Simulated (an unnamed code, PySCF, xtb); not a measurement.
Noncovalent pair: H2O (SMILES O) (first 3 atoms) with CH4O (SMILES CO); geometry from B3LYP-D3(BJ)/def2-TZVP, rigid monomers moved along the line of their centres of mass till O1···H9 is 2.68 Å.
(charge 0, multiplicity 1):
| atom | x (Å) | y (Å) | z (Å) |
|---|---|---|---|
| O | 0.1449 | -0.0084 | -0.1527 |
| H | -0.3232 | -0.7063 | -0.6240 |
| H | -0.1457 | 0.8188 | -0.5522 |
| C | 0.6414 | -0.2874 | 4.2063 |
| O | -0.5248 | -0.0992 | 3.4280 |
| H | 1.1434 | -1.2368 | 3.9822 |
| H | 0.3377 | -0.3030 | 5.2534 |
| H | 1.3669 | 0.5248 | 4.0733 |
| H | -0.2715 | -0.0847 | 2.4925 |

Counterpoise-corrected where a basis set is named; no monomer relaxation. Rows marked so take none.

Cores are frozen in the correlated methods. CBS(a, b) extrapolates the correlation energy as X⁻³ and adds the Hartree–Fock energy of set b. Rows in 3-21G, 6-31G* carry no dispersion term and start afresh at each structure (6-31G* with six Cartesian d functions).

Run with the unnamed code with Gaussian orbitals; PySCF for 3-21G rows, 6-31G* rows, the dispersion terms; xtb for the GFN methods.

| level | interaction energy (meV) |
|---|---|
| GFN-FF | -129.9 |
| HF/3-21G (no counterpoise) | -228.9 |
| HF/6-31G* | -137.3 |
| HF/aug-cc-pVTZ | -112.9 |
| B3LYP/6-31G* (no counterpoise) | -187.2 |
| B3LYP-D3(BJ)/def2-TZVPPD | -129.0 |
| wB97M-V/def2-TZVPPD | -127.8 |
| CCSD/aug-cc-pVDZ | [?] |
| MP2/CBS(aug-cc-pVDZ, aug-cc-pVTZ) + ΔCCSD(T)/aug-cc-pVDZ | -127.6 |

**Question.** Fill in the missing entries.

**Answer.** 
- CCSD/aug-cc-pVDZ, interaction energy (meV): -122.7
